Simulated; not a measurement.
PBE against FCI for OS. Each level is taken at its own relaxed geometries (where no basis is named, 6-31G; correlated levels with the program's default frozen cores; DFT functionals carry a dispersion term only where D3 is named).

The structure compared is the lowest at FCI among those that both levels reach and that pass the checks made (modes over 15 cm⁻¹, clear bonding, no singlet with degenerate open orbitals and, where defined, T1 under 0.022 for singlets or 0.03 for open shells and <S²> within 0.1 of the pure value). Its geometry at FCI:

```xyz
2

S      0.8357    -0.0030    -0.0076
O     -0.8357     0.0030     0.0076
```
Charge 0, spin multiplicity 3.

| quantity | PBE | FCI | PBE − FCI |
|---|---|---|---|
| mean S–O bond of the triplet (Å) | 1.657 | 1.672 | -0.015 |
| highest mode of the triplet (cm⁻¹) | 924 | 874 | +50 |

Open shells are unrestricted. FCI started from a stationary point reached with frozen-core CCSD(T)/6-31G. Multiplicity 1 is left out (<S²> = 1.001 at PBE). Multiplicity 5 is left out (loose pieces at FCI). The multiplicity alone is fixed; the levels may sit in different spatial states. 

Full CI is exact within this basis and frozen core, and small bases are far from the limit. Differences are taken before rounding.
Like structures have the same bonds, angles within 12° and torsions within 30°; open shells and d-metal species must also agree within 0.045 Å and 12 % in the top mode, and such a diatomic may not be both longer by over 0.015 Å and stiffer by over 3 % at one level, to screen out the grossest mismatches of electronic state.
FCI: Full CI is exact only within this basis and frozen core, and gives the lowest state of the symmetry of its starting determinant.
Bonds are judged by distance (1.2 times the sum of covalent radii, 1.32 for bridging hydrogen, 1.5 where pieces are held stiffly; atoms across a flat four-ring of two O, N, S or halogen bridges, and doubly bridged s-block atoms, are not joined).
